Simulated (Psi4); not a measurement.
# [CF3]− (SMILES F[C-](F)F): HF/cc-pVTZ

Aim: the vertical ionisation energy of [CF3]− at HF/cc-pVTZ, from 2 runs. 

The results are computed with Psi4 1.11.

**1. The structure to begin with**

The species is [CF3]− (4 atoms), meant as a singlet with charge -1. SMILES: `F[C-](F)F`. The coordinates come from a PBE0-D4/def2-TZVPD relaxation.

Bond lengths: F1–C2 1.420 Å, C2–F3 1.420 Å, C2–F4 1.420 Å. Angles: F1–C2–F3 100.0°, F1–C2–F4 100.0°, F3–C2–F4 100.0°.

**2. Energy and gradient at HF/cc-pVTZ**

The input, calc.in:

```
memory 1600 MB

molecule {
  -1 1
  F     -2.30943430     0.07332137     0.62720010
  C     -0.12604473    -0.18991748    -0.90990313
  F      1.26649445    -1.95473270     0.55501256
  F      1.16917355     2.07132881    -0.27249851
  units au
  symmetry c1
}

set {
  basis cc-pVTZ
  reference rhf
  puream true
  e_convergence 1e-09
  d_convergence 1e-08
  scf_type pk
}

E, wfn = gradient("scf", return_wfn=True)
```

On the command line:

```bash
$ psi4 calc.in calc.out -n 1
```

calc.out:

```text
[...]
  Running in c1 symmetry.
[...]
  Nuclear repulsion =  119.483227601080898
[...]
  Multiplicity = 1
[...]
  Nalpha       = 17
  Nbeta        = 17
[...]
    Number of basis functions: 120
[...]
   @RHF iter   1:  -336.19220045866552   -1.05462e+00   3.96152e-03 ADIIS/DIIS
[...]
   @RHF iter  11:  -336.26308724083322   -6.08225e-12   7.02873e-09 DIIS
[...]
    Orbital Energies [Eh]
    ---------------------
    Doubly Occupied:
       1A    -26.039230     2A    -26.039162     3A    -26.039137
       4A    -11.146692     5A     -1.403055     6A     -1.320582
       7A     -1.320512     8A     -0.653895     9A     -0.496683
      10A     -0.496680    11A     -0.478186    12A     -0.415233
      13A     -0.415205    14A     -0.364797    15A     -0.364766
      16A     -0.357282    17A     -0.127095
[...]
  @RHF Final Energy:  -336.26308724083322
   => Energetics <=
    Nuclear Repulsion Energy =            119.4832276010808982
    One-Electron Energy =                -716.5362451384360156
    Two-Electron Energy =                 260.7899302965219022
    Total Energy =                       -336.2630872408332152
[...]
 Multipole Moments:
 ------------------------------------------------------------------------------------
     Multipole            Electronic (a.u.)      Nuclear  (a.u.)        Total (a.u.)
 ------------------------------------------------------------------------------------
 L = 1.  Multiply by 2.5417464519 to convert [e a0] to [Debye]
 Dipole X            :          0.1061552           -0.0437911            0.0623641
 Dipole Y            :          0.1601495           -0.0659573            0.0941921
 Dipole Z            :          0.7645346           -0.3159882            0.4485464
 Magnitude           :                                                    0.4625530
[...]
  -Total Gradient:
     Atom            X                  Y                   Z
    ------   -----------------  -----------------  -----------------
       1       -0.014299174193     0.000979352833     0.006396170363
       2       -0.001785050472    -0.002671694752    -0.013026969903
       3        0.008372995846    -0.011894102516     0.005945268560
       4        0.007711228819     0.013586444437     0.000685530980
[...]
```

Wall time 38 s (1 thread of Intel Xeon Platinum 8259CL at 2.50GHz (Skylake/Cascade Lake), shared host); peak memory 0.61 GiB.

**3. Doublet neutral CF3: the energy at UHF/cc-pVTZ**

The input, job.py:

```python
import psi4

psi4.set_memory(1600000000)
psi4.set_num_threads(1)
psi4.core.set_output_file('cf3.out', False)

m = psi4.geometry("""
0 2
F     -1.222100     0.038800     0.331900
C     -0.066700    -0.100500    -0.481500
F      0.670200    -1.034400     0.293700
F      0.618700     1.096100    -0.144200
symmetry c1
""")

psi4.set_options({
    'basis': 'cc-pVTZ',
    'reference': 'uhf',
    'puream': True,
    'e_convergence': 1e-09,
    'd_convergence': 1e-08,
    'scf_type': 'pk',
    'maxiter': 200,
})

energy_value, wavefunction = psi4.energy('scf', molecule=m, return_wfn=True)
print(f'scf energy: {energy_value:.10f} Eh')
```

On the command line:

```bash
$ python job.py
```

cf3.out:

```text
[...]
  Running in c1 symmetry.
[...]
  Nuclear repulsion =  119.483227598376715
[...]
  Multiplicity = 2
[...]
  Nalpha       = 17
  Nbeta        = 16
[...]
    Number of basis functions: 120
[...]
   @UHF iter   1:  -336.05631782837480   -9.18742e-01   4.85542e-03 DIIS/ADIIS
[...]
   @UHF iter  14:  -336.20026693544270   -1.00613e-11   6.57584e-09 DIIS
[...]
   @S^2 Observed:                7.564017361E-01
[...]
    Orbital Energies [Eh]
    ---------------------
    Alpha Occupied:
       1A    -26.357285     2A    -26.357228     3A    -26.357205
       4A    -11.579613     5A     -1.713725     6A     -1.626488
       7A     -1.626422     8A     -0.990136     9A     -0.814210
      10A     -0.805168    11A     -0.805162    12A     -0.718372
      13A     -0.718351    14A     -0.660232    15A     -0.660201
      16A     -0.655897    17A     -0.577784
    Alpha Virtual:
      18A      0.205318    19A      0.205361    20A      0.333181
      21A      0.371741    22A      0.430737    23A      0.430785
      24A      0.466678    25A      0.787303    26A      0.787350
[...]
  @UHF Final Energy:  -336.20026693544270
   => Energetics <=
    Nuclear Repulsion Energy =            119.4832275983767147
    One-Electron Energy =                -706.2306530762039074
    Two-Electron Energy =                 250.5471585423844658
    Total Energy =                       -336.2002669354426985
  UHF NO Occupations:
  HONO-2 :   15  A 1.9994160
  HONO-1 :   16  A 1.9981784
[...]
 Multipole Moments:
 ------------------------------------------------------------------------------------
     Multipole            Electronic (a.u.)      Nuclear  (a.u.)        Total (a.u.)
 ------------------------------------------------------------------------------------
 L = 1.  Multiply by 2.5417464519 to convert [e a0] to [Debye]
 Dipole X            :         -0.0535746           -0.0437911           -0.0973657
 Dipole Y            :         -0.0805388           -0.0659573           -0.1464961
 Dipole Z            :         -0.3874644           -0.3159882           -0.7034526
 Magnitude           :                                                    0.7251116
[...]
```

Standard output:

```text
scf energy: -336.2002669354 Eh
```

Wall time 13 s (1 thread of Intel Xeon Platinum 8259CL at 2.50GHz (Skylake/Cascade Lake), shared host); peak memory 0.61 GiB.

**4. Results**

At HF/cc-pVTZ:

| quantity | value |
| --- | --- |
| singlet [CF3]−: total energy | -336.26309 Eh |
| singlet [CF3]−: HOMO energy | -3.46 eV |
| singlet [CF3]−: LUMO energy | 14.03 eV |
| singlet [CF3]−: HOMO–LUMO gap (to an unbound level, set by the basis) | 17.49 eV |
| singlet [CF3]−: largest force on an atom | 0.808 eV/Å |
| doublet neutral CF3: total energy | -336.20027 Eh |
| doublet neutral CF3: dipole moment | 1.84 D |
| doublet neutral CF3: HOMO energy (highest over α and β) | -15.72 eV |
| doublet neutral CF3: LUMO energy (lowest over α and β) | -0.17 eV |
| doublet neutral CF3: ⟨S²⟩ | 0.756 |
| vertical detachment energy (to the doublet neutral) | 1.709 eV |

**Reading.** The vertical ionisation energy comes to 1.71 eV (39 kcal/mol). The largest force (singlet [CF3]−) is 0.81 eV/Å: the shape isn't a stationary point for this species at this level. The negative HOMO energy of the first species, 3.46 eV, lies 1.75 eV above that difference.
